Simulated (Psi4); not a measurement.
# DLPNO-CCSD(T)/cc-pVDZ (density fitting, density fitting for correlation, pno convergence very_tight, sweep point 4) run of [C3H3]+ (SMILES c1c[cH+]1)

Aim: the energy change on altering one bond length of [C3H3]+ at DLPNO-CCSD(T)/cc-pVDZ (density fitting, density fitting for correlation, pno convergence very_tight, sweep point 4), from 2 runs. 

The calculation is run with Psi4 1.11.

## (1) The structure to begin with

The species is [C3H3]+ (6 atoms), meant as a singlet with charge +1. As SMILES, `c1c[cH+]1`. The shape is that of a GFN2-xTB optimisation.

Bond lengths: C1–C2 1.378 Å, C1–C3 1.378 Å, C2–C3 1.378 Å, C1–H4 1.073 Å, C2–H5 1.073 Å, C3–H6 1.074 Å. Angles: C1–C2–C3 60.0°, C2–C1–C3 60.0°, C1–C3–C2 60.0°, C1–C2–H5 150.2°, C3–C2–H5 149.8°, C2–C1–H4 149.9°, C3–C1–H4 150.0°, C1–C3–H6 149.9°, C2–C3–H6 150.1°.

## (2) The energy at DLPNO-CCSD(T)/cc-pVDZ (density fitting, density fitting for correlation, pno convergence very_tight, sweep point 4)

The input, c3h3.inp:

```
memory 1600 MB

molecule molecule1 {
  1 1
  C     -0.725910    -0.089840    -0.313190
  C      0.609880     0.210450    -0.465460
  C      0.115570    -0.120790     0.777310
  H     -1.705470    -0.208980    -0.735780
  H      1.435560     0.494820    -1.089740
  H      0.270370    -0.285670     1.826850
  units angstrom
  symmetry c1
}

set basis cc-pVDZ
set reference rhf
set puream true
set scf_type df
set num_frozen_docc 3
set pno_convergence very_tight

e, wfn = energy('dlpno-ccsd(t)', return_wfn=True)
```

On the command line:

```bash
$ psi4 c3h3.inp c3h3.out -n 1
```

c3h3.out:

```text
[...]
  Running in c1 symmetry.
[...]
  Nuclear repulsion =   58.886584929216035
[...]
  Multiplicity = 1
[...]
  Nalpha       = 10
  Nbeta        = 10
[...]
    Number of basis functions: 57
[...]
   @DF-RHF iter   1:  -114.98781604820277   -2.54115e-01   2.99771e-03 ADIIS/DIIS
[...]
    Orbital Energies [Eh]
    ---------------------
    Doubly Occupied:
       1A    -11.577430     2A    -11.575475     3A    -11.575442
       4A     -1.507452     5A     -1.069947     6A     -1.069830
       7A     -0.984838     8A     -0.783993     9A     -0.783613
      10A     -0.758185
[...]
  @DF-RHF Final Energy:  -115.01287778198844
   => Energetics <=
    Nuclear Repulsion Energy =             58.8865849292160348
    One-Electron Energy =                -264.4265174780927055
    Two-Electron Energy =                  90.5270547668882273
    Total Energy =                       -115.0128777819884363
[...]
 Multipole Moments:
 ------------------------------------------------------------------------------------
     Multipole            Electronic (a.u.)      Nuclear  (a.u.)        Total (a.u.)
 ------------------------------------------------------------------------------------
 L = 1.  Multiply by 2.5417464519 to convert [e a0] to [Debye]
 Dipole X            :         -0.0003720            0.0007956            0.0004237
 Dipole Y            :         -0.0002299            0.0003027            0.0000728
 Dipole Z            :         -0.0011868            0.0023091            0.0011223
 Magnitude           :                                                    0.0012018
[...]
   * WARNING: This answer will likely vary from one obtained by a energy('dlpno-mp2') call
                due to lack of a semi-canonical MP2 prescreening step in DLPNO-MP2, as well
[...]
  @LCCSD(T) iter   4:  -0.015030651176  2.257e-09  6.634e-09        2
[...]
```

Run time: 25 s. Hardware: 1 thread of Intel Xeon Platinum 8275CL at 3.00GHz (Skylake/Cascade Lake), shared host; peak memory 0.38 GiB.

## (3) The distorted shape

The input, c3h3.dat:

```
memory 1600 mb

molecule system {
  1 1
  C     -0.756876    -0.056857    -0.523140
  C      0.578914     0.243433    -0.675410
  C      0.084604    -0.087807     0.567360
  H     -1.736436    -0.175997    -0.945730
  H      1.404594     0.527803    -1.299690
  H      0.270370    -0.285670     1.826850
  symmetry c1
}

set {
  basis           cc-pVDZ
  reference       rhf
  puream          true
  scf_type        df
  num_frozen_docc 3
  pno_convergence very_tight
}

e = energy('dlpno-ccsd(t)')
```

On the command line:

```bash
$ psi4 c3h3.dat c3h3.out -n 1
```

c3h3.out:

```text
[...]
  Running in c1 symmetry.
[...]
  Nuclear repulsion =   58.161062088664195
[...]
  Multiplicity = 1
[...]
  Nalpha       = 10
  Nbeta        = 10
[...]
    Number of basis functions: 57
[...]
   @DF-RHF iter   1:  -114.96648562373829   -3.28257e-01   2.96390e-03 ADIIS/DIIS
[...]
    Orbital Energies [Eh]
    ---------------------
    Doubly Occupied:
       1A    -11.584150     2A    -11.573370     3A    -11.572137
       4A     -1.503911     5A     -1.066784     6A     -1.040027
       7A     -0.947891     8A     -0.779689     9A     -0.762189
      10A     -0.754493
[...]
  @DF-RHF Final Energy:  -114.99088633608697
   => Energetics <=
    Nuclear Repulsion Energy =             58.1610620886641954
    One-Electron Energy =                -263.1346142835169530
    Two-Electron Energy =                  89.9826658587657704
    Total Energy =                       -114.9908863360869731
[...]
 Multipole Moments:
 ------------------------------------------------------------------------------------
     Multipole            Electronic (a.u.)      Nuclear  (a.u.)        Total (a.u.)
 ------------------------------------------------------------------------------------
 L = 1.  Multiply by 2.5417464519 to convert [e a0] to [Debye]
 Dipole X            :         -0.0084757            0.0275762            0.0191004
 Dipole Y            :          0.0083020           -0.0282222           -0.0199202
 Dipole Z            :         -0.0559280            0.1838814            0.1279534
 Magnitude           :                                                    0.1308959
[...]
   * WARNING: This answer will likely vary from one obtained by a energy('dlpno-mp2') call
                due to lack of a semi-canonical MP2 prescreening step in DLPNO-MP2, as well
[...]
  @LCCSD(T) iter   4:  -0.015571009678  2.489e-10  6.817e-09        2
[...]
```

Wall time 26 s (1 thread of Intel Xeon Platinum 8275CL at 3.00GHz (Skylake/Cascade Lake), shared host); peak memory 0.38 GiB.

## (4) Outcome

Level: DLPNO-CCSD(T)/cc-pVDZ (density fitting, density fitting for correlation, pno convergence very_tight, sweep point 4), 3 core orbitals frozen.

| quantity | value |
| --- | --- |
| first shape: total energy | -115.40172 Eh |
| first shape: HOMO energy (Hartree–Fock orbitals) | -20.63 eV |
| first shape: LUMO energy (Hartree–Fock orbitals) | -3.21 eV |
| first shape: HOMO–LUMO gap (Hartree–Fock orbitals) | 17.42 eV |
| first shape: correlation energy (3 core orbitals frozen) | -388.8 mEh |
| first shape: (T) correction | -15.05 mEh |
| first shape: T1 diagnostic | 0.009 |
| distorted shape: total energy | -115.38469 Eh |
| distorted shape: HOMO energy (Hartree–Fock orbitals) | -20.53 eV |
| distorted shape: LUMO energy (Hartree–Fock orbitals) | -3.13 eV |
| distorted shape: HOMO–LUMO gap (Hartree–Fock orbitals) | 17.40 eV |
| distorted shape: correlation energy (3 core orbitals frozen) | -393.8 mEh |
| distorted shape: (T) correction | -15.59 mEh |
| distorted shape: T1 diagnostic | 0.009 |
| energy change with the C3–H6 bond stretched from 1.074 to 1.288 Å | 0.463 eV |

What this shows: With the C3–H6 bond stretched from 1.074 to 1.288 Å the energy rises by 0.46 eV (10.7 kcal/mol). The first shape isn't relaxed at this level, so the change isn't measured from a minimum. The triples (first shape) make up 3.9 % of the correlation energy. The triples (distorted shape) make up 4.0 % of the correlation energy.
